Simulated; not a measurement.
Job for the program: R-BLYP/def2-TZVPPD on CHN (SMILES C#N) with ghost functions. Files ending in .json are basis or fitting sets from the Basis Set Exchange.

Input:
```yaml
crystal:
  periodic: [false, false, false]
  atoms:
    - {symbol: C, position_ang: [-0.26562231, -0.19289123, 3.32684580]}
    - {symbol: N, position_ang: [-0.29742533, 0.20144683, 4.40307887]}
    - {symbol: H, position_ang: [-0.23519837, -0.54737093, 2.31566867]}
basis:
  gaussian:
    orbitals: def2-TZVPPD.json
    ghost_atoms:
      - {symbol: C, position_ang: [-0.08324116, 0.48591725, -0.50535480]}
      - {symbol: F, position_ang: [-0.15483518, -0.67060525, 0.28178622]}
      - {symbol: H, position_ang: [0.83967750, 0.44876088, -1.08227253]}
      - {symbol: H, position_ang: [-0.94935309, 0.50293220, -1.16531418]}
      - {symbol: H, position_ang: [-0.08756066, 1.35383493, 0.15366398]}
hamiltonian:
  xc: {name: BLYP}
scf: {lower_state_search: off}
```

The log:

```
WARN dft: RAYON_NUM_THREADS=1 ignored (pool sized by the plan → 1); use --threads N
Functional definition: BLYP
these checks for a lower state are left out or cut short: stability, starts, cluster_reference, orbital_swaps, neighbouring_geometries, increment
integrals: 0.09 GiB planned
916 factors; their error is unknown
mean field: 0.82 GiB planned
mean field evaluation 1: about -2537.5667 eV, gradient 5.0e1 eV
mean field evaluation 2: about -2518.0640 eV, gradient 9.9e1 eV
mean field evaluation 4: about -2542.6904 eV, gradient 4.8e0 eV
mean field evaluation 8: about -2542.7391 eV, gradient 5.1e-2 eV
mean field evaluation 16: about -2542.7391 eV, gradient 2.2e-6 eV
mean field -2542.73909118 eV, -93.4439380704 hartree, gradient 2.2e-6 eV, S^2 0.000000; 0 other end points of the search recorded, 0 dependent functions left out
reference -2542.73933856 eV, -93.4439471613 hartree; 7, 7 occupied and 212, 212 virtual orbitals, 916 factors
Total energy: -2542.73933856 eV, -93.4439471613 hartree
Checks for a lower state left out: stability, starts, cluster_reference, orbital_swaps, neighbouring_geometries, increment
```

The run converged.

Cost: roughly 2.3 core-seconds.
